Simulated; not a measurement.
A nudged elastic band was laid between two geometries of C4H7FS (13 atoms, charge 0, multiplicity 1).

The calculation used RKS PBE-D4/def2-SVP.

```json
{
  "movable images": "5",
  "climbing image": "yes",
  "spring": "0.5 eV/Å²",
  "optimiser": "quadratic models (default)",
  "start path": "through a guess of the saddle point",
  "force threshold": "0.05 eV/Å",
  "iteration limit": "60",
  "end points": "relaxed"
}
```

First end point:

```xyz
13
Properties=species:S:1:pos:R:3
C -1.033 -1.284 0.915
C 0.231 -0.896 0.663
C 0.692 -0.309 -0.651
C 0.158 1.100 -0.936
F -1.210 1.023 -1.174
S 0.531 2.332 0.360
H -1.822 -1.198 0.150
H -1.321 -1.696 1.894
H 0.988 -0.985 1.463
H 1.798 -0.267 -0.694
H 0.357 -0.946 -1.498
H 0.641 1.511 -1.850
H 0.011 1.579 1.372
```

Last end point:

```xyz
13
Properties=species:S:1:pos:R:3
C -1.017 -1.743 0.882
C -0.021 -0.876 0.629
C 0.375 -0.398 -0.745
C -0.154 0.981 -1.098
F -1.522 0.999 -1.022
S 0.510 2.400 -0.253
H -1.581 -2.222 0.065
H -1.307 -2.005 1.912
H 0.513 -0.407 1.476
H 1.480 -0.391 -0.865
H -0.030 -1.088 -1.518
H 1.802 2.173 -0.618
H 0.972 2.542 1.170
```

(1) What changes between the two ends?

(2) What energy profile does the band end with?

(3) What is the geometry of the highest image?

Results:

(1) Bonds broken: C4–H12. Bonds formed: S6–H12.

(2) The run converged. The highest image is number 5 of 0 to 6, 87.2 kcal/mol above the first end and 17.6 kcal/mol above the last; the last end lies 69.6 kcal/mol above the first. Neighbouring images differ by up to 1.8 eV, so the band resolves the path poorly. Another band between the same ends (5 images) ends at a top of the same energy, where a vibrational analysis finds 1 clearly imaginary mode. The orbitals stay closed-shell, which can raise the energy where a bond breaks towards radicals; this wasn't checked here.

```json
{"image": "0", "path coordinate (Å)": "0.00", "energy (kcal/mol)": "0.0", "C4–H12 (Å)": "1.11", "S6–H12 (Å)": "2.36"}
{"image": "1", "path coordinate (Å)": "0.61", "energy (kcal/mol)": "0.1", "C4–H12 (Å)": "1.11", "S6–H12 (Å)": "2.36"}
{"image": "2", "path coordinate (Å)": "1.23", "energy (kcal/mol)": "0.3", "C4–H12 (Å)": "1.11", "S6–H12 (Å)": "2.35"}
{"image": "3", "path coordinate (Å)": "1.85", "energy (kcal/mol)": "5.8", "C4–H12 (Å)": "1.12", "S6–H12 (Å)": "2.16"}
{"image": "4", "path coordinate (Å)": "2.47", "energy (kcal/mol)": "48.3", "C4–H12 (Å)": "1.28", "S6–H12 (Å)": "1.74"}
{"image": "5", "path coordinate (Å)": "3.09", "energy (kcal/mol)": "87.2", "C4–H12 (Å)": "1.80", "S6–H12 (Å)": "1.43"}
{"image": "6", "path coordinate (Å)": "3.92", "energy (kcal/mol)": "69.6", "C4–H12 (Å)": "2.34", "S6–H12 (Å)": "1.36"}
```

(3) 
```xyz
13
Properties=species:S:1:pos:R:3:forces:R:3
C -1.018 -1.692 0.870 0.02 -0.01 0.00
C 0.016 -0.859 0.660 0.00 0.01 -0.01
C 0.446 -0.357 -0.696 0.01 0.00 0.01
C -0.097 1.030 -1.019 0.03 -0.01 0.00
F -1.464 1.024 -0.981 0.00 0.01 0.00
S 0.614 2.417 -0.158 -0.03 0.01 0.02
H -1.592 -2.115 0.028 0.00 0.00 0.00
H -1.326 -1.988 1.885 -0.01 0.01 0.00
H 0.559 -0.445 1.529 0.00 0.00 0.00
H 1.554 -0.337 -0.779 0.00 -0.01 0.00
H 0.078 -1.042 -1.490 -0.01 0.01 0.00
H 1.465 1.914 -1.185 0.00 -0.01 -0.02
H 0.783 2.414 1.350 0.00 0.00 0.00
```

The run took 3.2 min on 2 threads of Arm Neoverse V2 (shared host), peak memory 0.17 GiB.
